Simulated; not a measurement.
# C₂H₄ClNO: one species, many methods

How much do the methods differ for C₂H₄ClNO? The plan is to run it at one geometry with functionals of several rungs and with coupled cluster. The yardstick is the atomisation energy at the CCSD(T) limit.

Method: functionals in def2-TZVPP, the program's frozen cores in correlated methods; program: unnamed code, Gaussian basis.

Levels to be run: LDA (SPW92), PBE-D4, revPBE-D4, BLYP-D4, r2SCAN-D4, B97M-V, PBE0-D4, B3LYP-D4, r2SCANh-D4, r2SCAN0-D4, HSE06-D4, BHLYP-D4, CAM-B3LYP-D4, LC-ωPBE, ωB97X-V, ωB97M-V, B2PLYP, PBE-QIDH; CCSD(T)/def2-SVP; CCSD(T)/def2-TZVPP; MP2/def2-QZVPP; extrapolation to the limit; RPA on PBE.

**1. Structure used throughout**

The geometry comes from an earlier relaxation with PBE0-D4 in a triple-zeta def2 set; it is a stationary point, not always the lowest conformer.

SMILES `NC(=O)CCl`, 9 atoms, charge 0, spin multiplicity 1.

Atoms are counted from 1 here; the program's logs count them from 0.

Bond lengths: N1–C2 1.343 Å, N1–H6 1.005 Å, N1–H7 1.004 Å, C2–O3 1.212 Å, C2–C4 1.519 Å, C4–Cl5 1.781 Å, C4–H8 1.089 Å, C4–H9 1.088 Å. Angles: C2–N1–H6 118.4°, C2–N1–H7 121.2°, H6–N1–H7 120.4°, N1–C2–O3 124.7°, N1–C2–C4 117.6°, O3–C2–C4 117.7°, C2–C4–Cl5 116.6°, C2–C4–H8 107.9°, C2–C4–H9 107.9°, Cl5–C4–H8 107.8°, Cl5–C4–H9 107.8°, H8–C4–H9 108.7°.

**2. LDA**

This LDA is Slater exchange with PW92 correlation.

File in.yaml:

```yaml
crystal:
  periodic: [false, false, false]
  atoms:
    - {symbol: N, position_ang: [-0.098821, 1.127375, 0.754327]}
    - {symbol: C, position_ang: [0.407616, -0.096011, 0.530692]}
    - {symbol: O, position_ang: [1.189715, -0.662695, 1.263125]}
    - {symbol: C, position_ang: [-0.032712, -0.821188, -0.729051]}
    - {symbol: Cl, position_ang: [-1.174003, 0.043571, -1.787537]}
    - {symbol: H, position_ang: [0.184834, 1.617629, 1.584214]}
    - {symbol: H, position_ang: [-0.744317, 1.548842, 0.110429]}
    - {symbol: H, position_ang: [-0.501237, -1.757057, -0.429797]}
    - {symbol: H, position_ang: [0.857324, -1.046765, -1.313599]}
basis:
  gaussian: {orbitals: def2-TZVPP}
hamiltonian: {xc: lda}
output: {orbitals: {seedname: orbitals}}
```

Command:

```
dft run in.yaml --threads 2 --pin off --events-out ev --progress --plain --max-ram 4352MiB
```

Further steps of the session: PBE-D4 (GGA); revPBE-D4 (GGA); BLYP-D4 (GGA); r2SCAN-D4 (meta-GGA); B97M-V (meta-GGA); B3LYP-D4 (hybrid); r2SCANh-D4 (hybrid); r2SCAN0-D4 (hybrid); HSE06-D4 (hybrid); BHLYP-D4 (hybrid); CAM-B3LYP-D4 (range-separated); LC-ωPBE (range-separated); ωB97X-V (range-separated); ωB97M-V (range-separated); B2PLYP (double hybrid); PBE-QIDH (double hybrid); CCSD(T) in def2-SVP; CCSD(T) in def2-TZVPP; MP2 in def2-QZVPP; RPA on PBE orbitals.

**Question.** What will the summary of the whole plan be? Wanted: atomisation energy, CCSD(T)/CBS; farthest beyond LDA; mean size of error, GGA; mean size of error, meta-GGA; mean size of error, hybrid; mean size of error, range-separated; mean size of error, double hybrid; gap, smallest and largest; T1 diagnostic.

The runs gave:

```
                               quantity                                            value
        atomisation energy, CCSD(T)/CBS                                   844.5 kcal/mol
functionals within 4.2 kcal/mol (0.5 %)  B97M-V, B3LYP-D4, r2SCANh-D4, LC-ωPBE, PBE-QIDH
                    farthest beyond LDA                          PBE-D4 (+37.6 kcal/mol)
                mean size of error, GGA                                    19.4 kcal/mol
           mean size of error, meta-GGA                                     5.1 kcal/mol
             mean size of error, hybrid                                    12.8 kcal/mol
    mean size of error, range-separated                                     5.5 kcal/mol
      mean size of error, double hybrid                                     4.7 kcal/mol
              gap, smallest and largest        5.33 eV (LDA (SPW92)), 13.29 eV (LC-ωPBE)
                          T1 diagnostic                                           0.0137
triples share of the correlation energy                                            4.2 %
```

In words: LDA overbinds by 155.8 kcal/mol (18 %). PBE-D4 is off by +37.6 kcal/mol. Double hybrids carry the basis error of their MP2 part in triple zeta, and no dispersion term here, so their miss is partly the set-up's. Taken by rung, double hybrid functionals do best (4.7 kcal/mol on average) and GGA ones worst beyond LDA (19.4 kcal/mol). The gap between the best rungs is small, so their order is not settled. The reference freezes the cores and leaves out relativity and excitations past (T), so misses under about 4.2 kcal/mol can't be ranked. Hartree-Fock recovers 68 % of the binding; the rest is correlation. CCSD(T) in def2-SVP is off by -49.6 kcal/mol, worse than the median functional, from the basis alone. Orbital gaps span 5.3 to 13.3 eV; exact exchange widens them.

Time and hardware: 22 of the runs behind this (inputs of 9 atoms) took 1.7 s to 3.4 min of wall time each (median 7.5 s), on 2 threads of Arm Neoverse V1. For example: BLYP-D4/def2-TZVPP single point, 3.2 s; LC-wPBE/def2-TZVPP single point, 4 s; CAM-B3LYP-D4/def2-TZVPP single point, 5.5 s; r2SCAN0-D4/def2-TZVPP single point, 8.5 s; B97M-V/def2-TZVPP single point, 15 s; CCSD(T)/def2-TZVPP single point, 3.4 min. Each time covers all that its run computed. The hosts were shared with other jobs. The program was a development build.
